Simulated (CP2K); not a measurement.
# H3O+ (oxonium), run twice

Wanted: a single-point energy of H3O+ (oxonium), GFN1-xTB.

The results are computed with CP2K 2026.2.

1 further run of the same task is left out (set aside as unsound or not needed).

### Step 1. The system as given

H3O+ has 4 atoms, charge +1, and is taken as a singlet. SMILES: `[OH3+]`. The shape is that of a GFN2-xTB optimisation.

Bond lengths: O1–H2 0.983 Å, O1–H3 0.983 Å, O1–H4 0.984 Å. Angles: H2–O1–H3 112.0°, H2–O1–H4 112.0°, H3–O1–H4 112.0°.

### Step 2. First attempt

File gas.inp:

```
&GLOBAL
    PROJECT_NAME gas
    RUN_TYPE ENERGY
    PRINT_LEVEL MEDIUM
&END

&FORCE_EVAL
    METHOD QUICKSTEP
    &DFT
        CHARGE 2
        MULTIPLICITY 1
        &QS
            METHOD XTB
            EPS_DEFAULT 1.0E-10
            &XTB
                GFN_TYPE TBLITE
                &TBLITE
                    METHOD GFN1
                &END
                CHECK_ATOMIC_CHARGES F
            &END
        &END
        &POISSON
            PERIODIC NONE
            POISSON_SOLVER ANALYTIC
        &END
        &SCF
            SCF_GUESS ATOMIC
            EPS_SCF 1.0E-06
            MAX_SCF 150
            ADDED_MOS 2
            &DIAGONALIZATION
                ALGORITHM STANDARD
            &END
            &MIXING
                METHOD DIRECT_P_MIXING
                ALPHA 0.4
            &END
            &SMEAR ON
                METHOD FERMI_DIRAC
                ELECTRONIC_TEMPERATURE [K] 300
            &END
        &END
        &PRINT
            &MOMENTS
                PERIODIC F
                REFERENCE COM
                MAX_MOMENT 1
            &END
            &MO ON
                ENERGIES T
                OCCUPATION_NUMBERS T
                NDIGITS 6
                &EACH
                    QS_SCF 0
                &END
                ADD_LAST NUMERIC
            &END
            &HIRSHFELD OFF
            &END
        &END
    &END
    &SUBSYS
        &CELL
            ABC [angstrom] 16.6 17.4 17.6
            PERIODIC NONE
        &END
        &COORD
            O      0.196050    -0.061020    -0.056900
            H      0.214230     0.919440     0.016470
            H     -0.413410    -0.366620    -0.765680
            H      0.003130    -0.491800     0.806120
        &END
        &TOPOLOGY
            &CENTER_COORDINATES
            &END
        &END
    &END
&END
```

Run with:

```bash
OMP_NUM_THREADS=1 cp2k.psmp gas.inp > gas.out
```

Log:

```text
CP2K| version string:                                       CP2K version 2026.2
[...]
 GLOBAL| Method name                                                        CP2K
[...]
 GLOBAL| Run type                                                         ENERGY
[...]
                             - Atoms:                                          4
[...]
                             - Spherical basis functions:                     10
[...]
 Number of electrons:                                                          7
[...]
  *** SCF run converged in     7 steps ***
[...]
  Fermi energy:                                                -1.41123531410719
[...]
 TB_DIPOLE| Moment [Debye]         -2.11811439       0.65906386       0.61492800
 TB_DIPOLE| Derivative [a.u.]       0.00000000       0.00000000       0.00000000
[...]
 ENERGY| Total FORCE_EVAL ( QS ) energy [hartree]             -4.609086261516253
[...]
```

It took 1.2 s on 1 thread of AMD EPYC 7R43 (Zen 3), shared host; peak memory 0.18 GiB.

### Step 3. What went wrong

It ran to the end. The result can't be trusted all the same.

The fault: the electron count doesn't fit the spin or reference typed: an even count needs an odd multiplicity, an odd count an even one. To mend it: charge 1 in place of 2. That is the species meant; for the charge typed, the multiplicity would have to change.

### Step 4. The mended input

File molecule.inp:

```
&GLOBAL
 PROJECT_NAME molecule
 RUN_TYPE ENERGY
 PRINT_LEVEL MEDIUM
&END GLOBAL
&FORCE_EVAL
 METHOD QS
 &DFT
  CHARGE 1
  &QS
   METHOD XTB
   EPS_DEFAULT 1.0E-10
   &XTB
    GFN_TYPE TBLITE
    &TBLITE
     METHOD GFN1
    &END TBLITE
    CHECK_ATOMIC_CHARGES F
   &END XTB
  &END QS
  &POISSON
   PERIODIC NONE
   POISSON_SOLVER ANALYTIC
  &END POISSON
  &SCF
   SCF_GUESS ATOMIC
   EPS_SCF 1.0E-06
   MAX_SCF 150
   ADDED_MOS 2
   &DIAGONALIZATION
    ALGORITHM STANDARD
   &END DIAGONALIZATION
   &MIXING
    METHOD DIRECT_P_MIXING
    ALPHA 0.4
   &END MIXING
   &SMEAR ON
    METHOD FERMI_DIRAC
    ELECTRONIC_TEMPERATURE [K] 300
   &END SMEAR
  &END SCF
  &PRINT
   &MOMENTS
    PERIODIC F
    REFERENCE COM
    MAX_MOMENT 1
   &END MOMENTS
   &MO ON
    ENERGIES T
    OCCUPATION_NUMBERS T
    NDIGITS 6
    &EACH
     QS_SCF 0
    &END EACH
    ADD_LAST NUMERIC
   &END MO
   &HIRSHFELD OFF
   &END HIRSHFELD
  &END PRINT
 &END DFT
 &SUBSYS
  &CELL
   ABC 16.6 17.4 17.6
   PERIODIC NONE
  &END CELL
  &COORD
   O      0.196050    -0.061020    -0.056900
   H      0.214230     0.919440     0.016470
   H     -0.413410    -0.366620    -0.765680
   H      0.003130    -0.491800     0.806120
  &END COORD
  &TOPOLOGY
   &CENTER_COORDINATES
   &END CENTER_COORDINATES
  &END TOPOLOGY
 &END SUBSYS
&END FORCE_EVAL
```

Run with:

```bash
OMP_NUM_THREADS=1 cp2k.psmp -i molecule.inp > molecule.out 2>&1
```

Log:

```text
CP2K| version string:                                       CP2K version 2026.2
[...]
 GLOBAL| Method name                                                        CP2K
[...]
 GLOBAL| Run type                                                         ENERGY
[...]
                             - Atoms:                                          4
[...]
                             - Spherical basis functions:                     10
[...]
 Number of electrons:                                                          8
[...]
  *** SCF run converged in     7 steps ***
[...]
  Fermi energy:                                                -0.54940499610044
[...]
 TB_DIPOLE| Moment [Debye]         -1.65675040       0.51561616       0.48089868
 TB_DIPOLE| Derivative [a.u.]       0.00000000       0.00000000       0.00000000
[...]
 ENERGY| Total FORCE_EVAL ( QS ) energy [hartree]             -5.776313020950465
[...]
```

Wall time 1.2 s (1 thread of AMD EPYC 7R43 (Zen 3), shared host); peak memory 0.18 GiB.

### Step 5. Summary of results

At GFN1-xTB:

```
     quantity        value
 total energy  -5.77631 Eh
  HOMO energy    -25.27 eV
  LUMO energy    -14.04 eV
HOMO–LUMO gap     11.24 eV
```
